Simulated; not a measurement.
Calculated with an electronic-structure code (gas phase, PBE0-D4/def2-TZVP geometries, no zero-point term in ΔE). CCSD(T)/CBS is the MP2 limit (def2-TZVPP, def2-QZVPP) plus CCSD(T) − MP2 in def2-TZVPP, frozen cores. This one scheme is used for every species. Double bonds are as drawn, so ΔE can hold a change between cis and trans. DFT in def2-TZVPP. One conformer a species, not always the lowest.

`CC/C(F)=C\F` + H₂ → `C/C(F)=C\F` + CH₄  (hydrogenolysis of a C–C bond)

```
         level  ΔE (kJ/mol)
       PBE0-D4        -71.1
          PBE0        -75.5
MP2/def2-TZVPP        -65.9
CCSD/CBS(def2)        -72.0
```

Q: What does CCSD(T)/CBS give? (Estimate.)

A: The calculation gave: -68.4 kJ/mol. The listed levels differ from it by -2.7, -7.1, 2.5, -3.6 kJ/mol.

Q: What do rigid-rotor, harmonic-oscillator terms from PBE0-D4/def2-TZVP frequencies (298.15 K, 1 bar) make of the CCSD(T)/CBS value? (Best estimate.)

A: the program gave: ΔZPE = +15.3 kJ/mol, ΔH = -55.1 kJ/mol, ΔS = 24 J/(mol·K), ΔG = -62.3 kJ/mol.

Largest T1 diagnostic among the species: 0.012.

The D4 term adds +7.8 kJ/mol with B3LYP and +4.4 kJ/mol with PBE0; it sums over pairs of atoms, weighted by their polarisabilities, and B3LYP, whose exchange is more repulsive, gets the larger term. In def2-TZVPP, CCSD(T) changes the Hartree–Fock value by +17.9 kJ/mol (the triples alone add +3.6 kJ/mol) and MP2 changes it by +21.0 kJ/mol.

B3LYP here is the variant with VWN-RPA as its local correlation; programs differ in this.

CCSD(T)/CBS has its own doubt, a few kJ/mol and more with outer-core shells, so smaller differences from it don't rank the levels.

Wall times of runs on species here (2 to 12 atoms): PBE0-D4/def2-TZVPP single point (4 runs), 0.05 to 3 s each; PBE0-D4/def2-TZVP relaxation (4 runs), 0.15 to 39 s each; MP2/def2-QZVPP single point (2 runs), 19 to 29 s each; PBE0-D4/def2-TZVP vibrational analysis (4 runs), 0.15 s to 2.5 min each. They ran on 2 to 4 threads of Arm Neoverse V1 (where recorded). Some hosts were shared, and the program was a development build.
